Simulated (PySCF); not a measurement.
Compound: C₅H₈Cl (doublet state).
Z-matrix (Å and degrees, GFN2-xTB geometry), rows numbered from 1:
```
C 
C   1  1.4917
C   2  1.4925  1  115.30
C   2  1.3775  1  124.44  3   179.97
C   4  1.3749  2  127.24  1    -0.02
Cl  5  1.7091  4  120.88  2  -180.00
H   1  1.0916  2  110.05  3    58.78
H   1  1.0843  2  112.38  3   179.90
H   1  1.0916  2  110.05  3   -58.96
H   3  1.0866  2  111.65  1  -179.98
H   3  1.0917  2  110.43  1   -59.04
H   3  1.0917  2  110.43  1    59.07
H   4  1.0830  2  116.75  1  -179.98
H   5  1.0751  4  125.04  2     0.03
```

The hyperfine couplings belong to this conformer and change with its torsions.

Identity: `CC(C)=C[CH]Cl` [radical].

Level of theory: UKS B3LYP, pcH-1 on C Cl H, non-relativistic, mean-field spin-orbit, GIAO (PySCF 2.14.0). Isolated species at its GFN2-xTB geometry (one conformer only). GFN2-xTB frequencies show an imaginary mode (70i cm⁻¹), so this geometry is no minimum at that level. A GFN2-xTB geometry isn't a minimum of the functional, and hyperfine couplings can be far from their values at a DFT geometry. The SCF solution wasn't tested for stability. ⟨S²⟩ is 0.774 where a pure state has 0.75.

Largest spin populations (Mulliken): C5 (+0.61), C2 (+0.59) and C4 (-0.24). The angles at C5 add up to 360.0°, so it is planar; its axial dipolar tensor and the negative coupling of its proton fit spin in a p orbital normal to that plane.

Problem. McConnell's relation a(H) = Q·ρ ties the coupling of a proton on a planar π carbon to the spin population of that carbon. What Q do the computed values give?

Solution. 
```
  H   C    ρ(C)  a(H) (G)  a/ρ (G)
H13  C4  -0.242     +4.11    -17.0
H14  C5  +0.611    -14.96    -24.5
```

A least-squares line through the origin gives Q = -23.5 G with Mulliken populations. In every row coupling and population have opposite signs. Where ρ is negative the coupling is positive.

Problem. How do the β-proton couplings of this frozen conformer go with θ, the angle between the C–H bond and the normal to the plane of the spin centre's three neighbours, both seen down the bond from centre to carbon?

Solution. 
```json
{"β H": "H7", "on": "C1", "centre": "C2", "θ (°)": "31", "cos²θ": "0.73", "a (G)": "+18.03"}
{"β H": "H8", "on": "C1", "centre": "C2", "θ (°)": "90", "cos²θ": "0.00", "a (G)": "+0.59"}
{"β H": "H9", "on": "C1", "centre": "C2", "θ (°)": "31", "cos²θ": "0.73", "a (G)": "+18.11"}
{"β H": "H10", "on": "C3", "centre": "C2", "θ (°)": "90", "cos²θ": "0.00", "a (G)": "+0.62"}
{"β H": "H11", "on": "C3", "centre": "C2", "θ (°)": "31", "cos²θ": "0.74", "a (G)": "+22.31"}
{"β H": "H12", "on": "C3", "centre": "C2", "θ (°)": "31", "cos²θ": "0.74", "a (G)": "+22.35"}
```

Fitting the Heller–McConnell form a = ρ(B0 + B2 cos²θ), with Mulliken ρ = 0.59, gives B0 = 1.0 G and B2 = 45.6 G; with only two distinct angles the two parameters are fixed exactly. By this fit the coupling would be 27.3 G at θ = 0° and 0.6 G at 90°.

Problem. What would the freely rotating methyl group on C1 show?

Solution. Three equal couplings, a 1:3:3:1 quartet. The mean of the three values of this geometry estimates the splitting: 12.2 G, or 34.4 MHz (three bonds 120° apart have a mean cos²θ of 1/2 at any torsion).

Couplings in gauss use g_iso = 2.0047.

Timing: the PySCF run behind this (14 atoms in its input) took 55 s of wall time on one thread of Arm Neoverse V1, with a peak memory of 0.89 GiB. The host was shared, so the time is rough.
